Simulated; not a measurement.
Input file for the program: R-wB97X-V/def2-TZVPPD on H2O (SMILES O) with ghost functions, monomers drawn apart or pushed together. Files ending in .json are basis or fitting sets from the Basis Set Exchange.

Input:
```yaml
crystal:
  periodic: [false, false, false]
  atoms:
    - {symbol: O, position_ang: [-1.60759785, 0.13503177, 3.81808977]}
    - {symbol: H, position_ang: [-1.30060884, 0.17969274, 4.72879375]}
    - {symbol: H, position_ang: [-0.81411080, 0.25638994, 3.26951336]}
basis:
  gaussian:
    orbitals: def2-TZVPPD.json
    ghost_atoms:
      - {symbol: C, position_ang: [-0.89416439, 1.69410587, -0.20739339]}
      - {symbol: Se, position_ang: [0.59857725, 0.44933573, 0.06816918]}
      - {symbol: C, position_ang: [-0.43148371, -1.20351071, -0.17863480]}
      - {symbol: H, position_ang: [-1.66101380, 1.51309350, 0.54170218]}
      - {symbol: H, position_ang: [-0.49389250, 2.69885104, -0.09093413]}
      - {symbol: H, position_ang: [-1.29244608, 1.57289240, -1.21206378]}
      - {symbol: H, position_ang: [-1.21790498, -1.25642454, 0.57019856]}
      - {symbol: H, position_ang: [0.26169880, -2.03116262, -0.04553532]}
      - {symbol: H, position_ang: [-0.84589694, -1.23098117, -1.18372368]}
hamiltonian:
  xc: {name: wB97X-V}
scf: {lower_state_search: off}
```

The head of its log:

```
WARN dft: RAYON_NUM_THREADS=1 ignored (pool sized by the plan → 1); use --threads N
Functional definition: wB97X-V
these checks for a lower state are left out or cut short: stability, starts, cluster_reference, orbital_swaps, neighbouring_geometries, increment
integrals: 0.36 GiB planned
1341 factors; their error is unknown
integrals: 0.39 GiB planned
421 factors; integrals over basis functions are off by at most 3.5e-5 eV
mean field: 1.65 GiB planned
mean field evaluation 1: about -2076.8926 eV, gradient 4.4e1 eV
mean field evaluation 2: about -2076.3607 eV, gradient 4.9e1 eV
```

Question: What total energy does the run end on?

Answer: -76.4370 hartree.
